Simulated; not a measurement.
Reactions of 1,4-dioxane (`C1COCCO1`).

Gas-phase electronic energies from the program, PBE0-D4/def2-TZVP geometries. CCSD(T)/CBS is the MP2 limit (def2-TZVPP, def2-QZVPP) plus CCSD(T) − MP2 in def2-TZVPP, frozen cores. This one scheme is used for every species, atoms too. Open shells (•) are unrestricted, without spin–orbit coupling. Spin–orbit coupling would lower the free atoms: a little for C, O. One conformer a species, not always the lowest.

Order these by ΔE at CCSD(T)/CBS, lowest first. (Best estimate.)
A. 1,4-dioxane → `C=COCCO`
B. 1,4-dioxane → `CC1OCCO1`
C. 1,4-dioxane → 4 C• + 8 H• + 2 O•
D. 1,4-dioxane → `CCC(=O)OC`
E. 1,4-dioxane → `CCCC(=O)O`

E (-35.5 kcal/mol), D (-25.8 kcal/mol), B (-6.8 kcal/mol), A (+6.7 kcal/mol), C (+1355.2 kcal/mol).

Largest T1 diagnostic: 0.013, for `CCC(=O)OC`.

Wall times of runs on species here: PBE0-D4/def2-TZVP vibrational analysis (2 runs), 93 s to 2.1 min each. They ran on one NVIDIA H100 GPU, with 2 threads of AMD EPYC 7R13 (where recorded). Some shared hosts and GPUs; development build.
